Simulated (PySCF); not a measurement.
**Does the structure fit the spectrum?**

A compound C4H7NO gives the data below (simulated from a calculation) and was assigned the structure `CC1=NCCO1`.

¹³C{¹H} NMR (computed): δ 165.1 (C), 137.6 (CH2), 136.0 (CH), 27.7 (CH3).

¹H NMR (300 MHz, computed): δ 6.90 (m, 1H), 5.90 (m, 1H), 5.79 (m, 1H), 4.29 (br, 1H), 2.81 (d, J = 5.4 Hz, 3H).

Theoretical values (PySCF): coordinates at the PBE0-D3(BJ)/def2-SVP level, J couplings at B3LYP/pcJ-1 (spin–dipole term only in couplings to heteroatoms), shielding tensors at PBE0/pcSseg-1 (GIAO). No solvent, one conformer, fast rotation and ring inversion assumed for equivalent nuclei, no relativistic terms.

References, each an isolated molecule treated in the same way: ¹H, ¹³C against TMS.

Task: Compare with the shifts computed for the proposed structure, pairing carbons in order of shift.

Result: Numbering as in the mapped SMILES `[CH3:1][C:2]1=[N:3][CH2:4][CH2:5][O:6]1` (H(Xn): hydrogen on atom n).

```tsv
atom	computed for proposal	given list	difference
C2	169.6	165.1	+4.5
C5	68.2	137.6	-69.4
C4	57.5	136.0	-78.5
C1	15.4	27.7	-12.3
```

The rms difference is 52.8 ppm and the largest -78.5 ppm at C4 (sp3 CH2 bonded to N). The carbon types in order of shift don't match either: C, CH2, CH2, CH3 for the proposal against C, CH2, CH, CH3 in the data. The proposal doesn't fit.

Task: Which isomer fits?

Result: N-methylacrylamide (SMILES C(=C)C(=O)NC).

Carbon types of the structure: 1 × C, 1 × CH, 1 × CH2, 1 × CH3, leaving 1 H on heteroatoms. δC 165.1: amide carbonyl carbon; it is a carbonyl in resonance with an O or N lone pair, the region of acids, esters and amides. δC 137.6: β carbon of a C=C–C=O unit; conjugation with the carbonyl draws π density from the β position. δC 136.0: α carbon of a C=C–C=O unit; an sp2 carbon of a C=C bond. δH 6.90, 5.90: hydrogen on a β carbon of a C=C–C=O unit; attached to an sp2 carbon and in the plane of the double bond.

The data come from this structure; uniqueness wasn't tested.

OH and NH positions are those of a molecule without intermolecular hydrogen bonds; in solution they move with solvent, concentration and temperature, and exchange usually removes their couplings. Amide-type NH protons are broadened by 14N but still split neighbouring CH signals. Multiplet labels drop couplings under 1 Hz and merge nearly equal ones. Unscaled 3J(H,H) at this level run about 10 % above measured values. Shifts are as computed. Against solution values, carbons near 30 ppm lie about +2 ppm off and those near 130 ppm about +5 ppm. Of 1211 compounds with measured shifts, 218 miss one by over three times the rms of a fit or turn the order of signals round; such compounds aren't used in these exercises. The C=O carbon of an acid or of an amide with N–H lies up to 10 ppm further downfield in solution, through hydrogen bonding that the calculation lacks.

Wall time of the runs with 13 atoms in the input: PBE0/pcSseg-1 NMR shielding (2 runs), 10 to 11 s each; B3LYP/pcJ-1 indirect spin-spin coupling, 29 s. They ran on one thread of Arm Neoverse V1 (where recorded). The times give a sense of scale, and aren't a controlled comparison. Some hosts were shared with other jobs, which can slow a run.
